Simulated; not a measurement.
# Which is lower?

The two ends of one reaction step of C$_{2}$H$_{4}$Cl$_{2}$, closed shell (PBE0-D4/def2-TZVP).

A:

| atom | x (Å) | y (Å) | z (Å) |
| --- | --- | --- | --- |
| Cl1 | -1.4606 | -1.5642 | 1.9148 |
| C2 | -0.1122 | 0.6504 | -0.7500 |
| Cl3 | -0.7492 | -0.1876 | -2.1049 |
| H4 | -0.6681 | 1.5468 | -0.5034 |
| C5 | 0.9500 | 0.2440 | -0.0725 |
| H6 | 1.3006 | 0.8291 | 0.7694 |
| H7 | 1.4966 | -0.6512 | -0.3422 |
| H8 | -0.7573 | -0.8672 | 1.0889 |

B:

Cl1  (-1.846, -0.162, 0.969)
C2  (-0.605, 0.201, -0.249)
Cl3  (-0.913, -0.716, -1.740)
H4  (-0.737, 1.249, -0.509)
C5  (0.770, -0.091, 0.284)
H6  (0.949, 0.502, 1.182)
H7  (1.518, 0.165, -0.469)
H8  (0.864, -1.148, 0.532)
(Å)

Computed with an electronic-structure code (basis: def2-TZVPP); correlated methods freeze the cores. B3LYP uses VWN-RPA correlation.

**Question.** Which structure is lower at CCSD(T), and by how much? (An estimate is asked for; the value comes from the calculation.)

**Answer.** Computed: B, by 15.95 kcal/mol (electronic energy, against the other). By their contacts, A is a complex of C₂H₃Cl (C=CCl) + HCl and B is C₂H₄Cl₂ (CC(Cl)Cl).

All methods give the same order:

```tsv
method	E(B) − E(A) (kcal/mol)
SPW92	-22.51
PBE-D4	-17.06
BLYP-D4	-12.72
r2SCAN-D4	-17.83
B97M-V	-16.49
PBE0-D4	-19.33
B3LYP-D4	-14.90
r2SCAN0-D4	-19.51
BHLYP-D4	-17.31
CAM-B3LYP-D4	-16.74
wB97X-V	-19.75
wB97M-V	-17.83
B2PLYP	-15.47
PBE-QIDH	-20.50
RPA on PBE	-16.01
HF	-14.56
MP2	-17.99
CCSD	-16.04
CCSD(T)	-15.95
```

The T1 diagnostic stays at or below 0.010.

For scale, one of the runs: CCSD(T)/def2-TZVPP, 202 basis functions, launched by `dft run in.yaml --threads 4 --pin off --events-out ev --progress --plain --max-ram 9574MiB`. Time: 42 s of wall clock on 4 CPU threads of an Arm Neoverse V1; the host was shared. Peak host memory: 2.4 GiB.
